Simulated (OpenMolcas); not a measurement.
**C4H4 (1-buten-3-yne), step by step**

Aim: a series of 8 runs (UHF/cc-pVDZ, CASSCF(6,6)/cc-pVDZ, CASPT2(6,6)/cc-pVDZ, CASPT2[IPEA 0](6,6)/cc-pVDZ, SC-NEVPT2(6,6)/cc-pVDZ, PC-NEVPT2(6,6)/cc-pVDZ, MC-PDFT[tPBE](6,6)/cc-pVDZ, MC-PDFT[ftPBE](6,6)/cc-pVDZ) of C4H4 (1-buten-3-yne). 

Program for the calculation: OpenMolcas 26.06.

### Step 1. The structure to begin with

The species is C4H4 (8 atoms), meant as a singlet with charge 0. As SMILES, `C#CC=C`. One bond was lengthened or shortened from a relaxed shape.

Bond lengths: C1–C2 1.203 Å, C2–C3 1.418 Å, C3–C4 1.332 Å, C1–H5 1.224 Å, C3–H6 1.087 Å, C4–H7 1.083 Å, C4–H8 1.083 Å. Angles: C1–C2–C3 178.4°, C2–C3–C4 124.2°, C2–C1–H5 179.5°, C2–C3–H6 116.0°, C4–C3–H6 119.8°, C3–C4–H7 120.7°, C3–C4–H8 121.4°, H7–C4–H8 117.8°.

### Step 2. A single-point energy at UHF/cc-pVDZ (run 1)

Input file struct.xyz:

```xyz
8

C     -0.991517     1.482537    -0.817073
C     -0.244467     0.738337    -0.237833
C      0.657203    -0.107643     0.456197
C      0.547523    -1.433923     0.511197
H     -1.757270     2.231190    -1.409380
H      1.479613     0.388077     0.965577
H      1.269513    -2.026933     1.058537
H     -0.261347    -1.955273     0.013657
```

Input file step1.inp:

```
&gateway
 baslib = $CurrDir
 coord = struct.xyz
 basis = cc-pVDZ
 group = NoSym

&seward

&scf
 uhf
 scramble = 0.25
 prorbitals = 1
```

The basis set cc-pVDZ is read from a file made from the Basis Set Exchange's data (not shown).

Started as:

```
export MOLCAS_MEM=1860
pymolcas step1.inp > step1.log
```

The program printed:

```text
--- Start Module: gateway ---
[...]
--- Stop Module: gateway /rc=_RC_ALL_IS_WELL_ ---
--- Start Module: seward ---
[...]
      Basis functions           76
--- Stop Module: seward /rc=_RC_ALL_IS_WELL_ ---
[...]
--- Start Module: scf ---
[...]
       Convergence after  24 Iterations
[...]
::    Total SCF energy                               -153.7068664596
[...]
      Total spin, S                                     0.2176640450
[...]
      Total electronic charge=   28.000000
      Total            charge=   -0.000000
[...]
      Dipole Moment (debye):
      Origin of the operator (angstrom)=    0.0069    0.1303   -0.0080
                   X=  7.6033E-02               Y= -2.3146E-01               Z=  7.4210E-02           Total=  2.5468E-01
      Quadrupole Moment (debye*angstrom):
[...]
--- Stop Module: scf /rc=_RC_ALL_IS_WELL_ ---
[...]
```

It took 6.6 s on 1 thread of Arm Neoverse V1, shared host; peak memory 0.43 GiB.

### Step 3. A single-point energy at CASSCF(6,6)/cc-pVDZ (run 2)

struct.xyz is that of step 2.

Input file step2.inp:

```
&gateway
baslib=$CurrDir
coord=struct.xyz
basis=cc-pVDZ
group=NoSym
&seward
&rasscf
fileorb=$CurrDir/step1.UnaOrb
spin=1
nactel=6 0 0
inactive=11
ras2=6
orblisting=Nothing
```

The basis set cc-pVDZ is read from a file made from the Basis Set Exchange's data (not shown).

Started as:

```
export MOLCAS_MEM=1860
pymolcas step2.inp > step2.log
```

The program printed:

```text
--- Start Module: gateway ---
[...]
--- Stop Module: gateway /rc=_RC_ALL_IS_WELL_ ---
--- Start Module: seward ---
[...]
      Basis functions           76
--- Stop Module: seward /rc=_RC_ALL_IS_WELL_ ---
[...]
--- Start Module: rasscf ---
[...]
      Number of active orbitals                  6
[...]
      Spin quantum number                      0.0
[...]
      Active orbitals                            6
[...]
      Number of CSFs                           175
[...]
      Number of root(s) required                 1
[...]
      Convergence after 10 iterations
[...]
      printout of CI-coefficients larger than  0.05 for root  1
      energy=    -153.800405
      conf/sym  111111     Coeff  Weight
             1  222000  -0.94885 0.90031
            11  220200   0.17525 0.03071
            12  220ud0   0.05576 0.00311
            18  2udud0  -0.10049 0.01010
            31  202020   0.07117 0.00506
            38  ud2u0d   0.05832 0.00340
[...]
      Natural orbitals and occupation numbers for root  1
      sym 1:   1.940974   1.946112   1.905743   0.099094   0.049049   0.059027
      ************************************************************************************************************************
      *                                                    Final results                                                     *
[...]
::    RASSCF root number  1 Total energy:   -153.80040501
[...]
      Total electronic charge=   28.000000
      Total            charge=   -0.000000
[...]
      Dipole Moment (debye):
      Origin of the operator (angstrom)=    0.0069    0.1303   -0.0080
                   X=  5.1755E-02               Y= -1.4736E-01               Z=  4.9535E-02           Total=  1.6385E-01
      Quadrupole Moment (debye*angstrom):
[...]
--- Stop Module: rasscf /rc=_RC_ALL_IS_WELL_ ---
[...]
```

Wall time 5.4 s (1 thread of Arm Neoverse V1, shared host); peak memory 0.43 GiB.

Runs 3 to 5 aren't shown in full; the table further down has their settings and results.

### Step 4. The energy at PC-NEVPT2(6,6)/cc-pVDZ (run 6)

struct.xyz is that of step 3.

Input file step6.inp:

```
&GATEWAY
  BasLib=$CurrDir
  Coord=struct.xyz
  Basis=cc-pVDZ
  Group=NoSym

&SEWARD

&RASSCF
  FileOrb=$CurrDir/step2.RasOrb
  Spin=1
  Nactel=6 0 0
  Inactive=11
  Ras2=6
  OrbListing=Nothing

&CASPT2
  PC-NEVPT2
  Frozen=4
```

The basis set cc-pVDZ is read from a file made from the Basis Set Exchange's data (not shown).

Started as:

```
export MOLCAS_MEM=1860
pymolcas step6.inp > step6.log
```

The program printed:

```text
--- Start Module: gateway ---
[...]
--- Stop Module: gateway /rc=_RC_ALL_IS_WELL_ ---
[...]
      Basis functions           76
[...]
--- Start Module: rasscf ---
[...]
      Number of active orbitals                  6
[...]
      Spin quantum number                      0.0
[...]
      Active orbitals                            6
[...]
      Number of CSFs                           175
[...]
      Number of root(s) required                 1
[...]
      Convergence after  4 iterations
[...]
      printout of CI-coefficients larger than  0.05 for root  1
      energy=    -153.800405
      conf/sym  111111     Coeff  Weight
             1  222000  -0.94885 0.90031
            11  220200   0.17525 0.03071
            12  220ud0   0.05576 0.00311
            18  2udud0  -0.10049 0.01010
            31  202020   0.07117 0.00507
            38  ud2u0d   0.05832 0.00340
[...]
      Natural orbitals and occupation numbers for root  1
      sym 1:   1.940975   1.946112   1.905744   0.099093   0.049049   0.059027
      ************************************************************************************************************************
      *                                                    Final results                                                     *
[...]
::    RASSCF root number  1 Total energy:   -153.80040501
[...]
      Total electronic charge=   28.000000
      Total            charge=   -0.000000
[...]
      Dipole Moment (debye):
      Origin of the operator (angstrom)=    0.0069    0.1303   -0.0080
                   X=  5.1766E-02               Y= -1.4748E-01               Z=  4.9553E-02           Total=  1.6396E-01
      Quadrupole Moment (debye*angstrom):
[...]
--- Stop Module: rasscf /rc=_RC_ALL_IS_WELL_ ---
[...]
--- Start Module: caspt2 ---
[...]
 ###    WARNING: User changed nr of frozen orbitals.                         ###
 ###############################################################################
[...]
      E2 (Variational):          -0.4196496515
[...]
      E2 (Variational):          -0.4187801970
      Total energy:            -154.2191852074
[...]
      Reference weight:           0.87272
[...]
::    PC-NEVPT2 Root  1     Total energy:   -154.22005466
[...]
--- Stop Module: caspt2 /rc=_RC_ALL_IS_WELL_ ---
[...]
```

Wall time 4.8 s (1 thread of Arm Neoverse V1, shared host); peak memory 0.43 GiB.

Run 7 isn't shown in full; the table further down has it.

### Step 5. A single-point energy at MC-PDFT[ftPBE](6,6)/cc-pVDZ (run 8)

struct.xyz is that of step 4.

Input file step8.inp:

```
&GATEWAY
 BasLib=$CurrDir
 Coord=struct.xyz
 Basis=cc-pVDZ
 Group=NoSym

&SEWARD

&RASSCF
 FileOrb=$CurrDir/step2.RasOrb
 Spin=1
 Nactel=6 0 0
 Inactive=11
 Ras2=6
 OrbListing=Nothing

&MCPDFT
 KSDFT=FT:PBE
```

The basis set cc-pVDZ is read from a file made from the Basis Set Exchange's data (not shown).

Started as:

```
export MOLCAS_MEM=1860
pymolcas step8.inp > step8.log
```

The program printed:

```text
--- Start Module: gateway ---
[...]
--- Stop Module: gateway /rc=_RC_ALL_IS_WELL_ ---
[...]
      Basis functions           76
[...]
--- Start Module: rasscf ---
[...]
      Number of active orbitals                  6
[...]
      Spin quantum number                      0.0
[...]
      Active orbitals                            6
[...]
      Number of CSFs                           175
[...]
      Number of root(s) required                 1
[...]
      Convergence after  4 iterations
[...]
      printout of CI-coefficients larger than  0.05 for root  1
      energy=    -153.800405
      conf/sym  111111     Coeff  Weight
             1  222000  -0.94885 0.90031
            11  220200   0.17525 0.03071
            12  220ud0   0.05576 0.00311
            18  2udud0  -0.10049 0.01010
            31  202020   0.07117 0.00507
            38  ud2u0d   0.05832 0.00340
[...]
      Natural orbitals and occupation numbers for root  1
      sym 1:   1.940975   1.946112   1.905744   0.099093   0.049049   0.059027
      ************************************************************************************************************************
      *                                                    Final results                                                     *
[...]
::    RASSCF root number  1 Total energy:   -153.80040501
[...]
      Total electronic charge=   28.000000
      Total            charge=   -0.000000
[...]
      Dipole Moment (debye):
      Origin of the operator (angstrom)=    0.0069    0.1303   -0.0080
                   X=  5.1766E-02               Y= -1.4748E-01               Z=  4.9553E-02           Total=  1.6396E-01
      Quadrupole Moment (debye*angstrom):
[...]
--- Stop Module: rasscf /rc=_RC_ALL_IS_WELL_ ---
[...]
--- Start Module: mcpdft ---
[...]
 ###    WARNING: Deprecation warning: KSDF should be replaced                ###
 ###    with FUNC keyword                                                    ###
 ###############################################################################
[...]
::    MCPDFT root number  1 Total energy:   -154.54428353
--- Stop Module: mcpdft /rc=_RC_ALL_IS_WELL_ ---
[...]
```

Run time: 5.4 s. Hardware: 1 thread of Arm Neoverse V1, shared host; peak memory 0.43 GiB.

### Step 6. The series

```csv
run,level,scramble,active rule,energy (Eh),dipole moment (D) of the reference,wall time
1,UHF/cc-pVDZ,0.25,–,-153.706866,0.25,6.6 s
2,"CASSCF(6,6)/cc-pVDZ",–,uhf natural orbitals,-153.800405,0.16,5.4 s
3,"CASPT2(6,6)/cc-pVDZ",–,uhf natural orbitals,-154.220493,0.16,5.4 s
4,"CASPT2[IPEA 0](6,6)/cc-pVDZ",–,uhf natural orbitals,-154.223016,0.16,5.4 s
5,"SC-NEVPT2(6,6)/cc-pVDZ",–,uhf natural orbitals,-154.219185,0.16,4.8 s
6,"PC-NEVPT2(6,6)/cc-pVDZ",–,uhf natural orbitals,-154.220055,0.16,4.8 s
7,"MC-PDFT[tPBE](6,6)/cc-pVDZ",–,uhf natural orbitals,-154.480667,0.16,5.4 s
8,"MC-PDFT[ftPBE](6,6)/cc-pVDZ",–,uhf natural orbitals,-154.544284,0.16,5.4 s
```

### Step 7. Results

```
                                                          quantity          value
                  run 8, MC-PDFT[ftPBE](6,6)/cc-pVDZ: total energy  -154.54428 Eh
run 8, MC-PDFT[ftPBE](6,6)/cc-pVDZ: dipole moment (CASSCF density)         0.16 D
```

What this shows: Below the UHF energy at the same shape and in the same basis (cc-pVDZ): CASSCF(6,6) -93.5 mEh; CASPT2(6,6) -513.6 mEh; CASPT2[IPEA 0](6,6) -516.1 mEh; SC-NEVPT2(6,6) -512.3 mEh; PC-NEVPT2(6,6) -513.2 mEh. Active-space methods hold only the correlation inside their space unless a perturbation or CI step follows. Spin contamination of the reference: run 1 ⟨S²⟩ = 0.27. All runs together took 43 s, the longest 6.6 s.
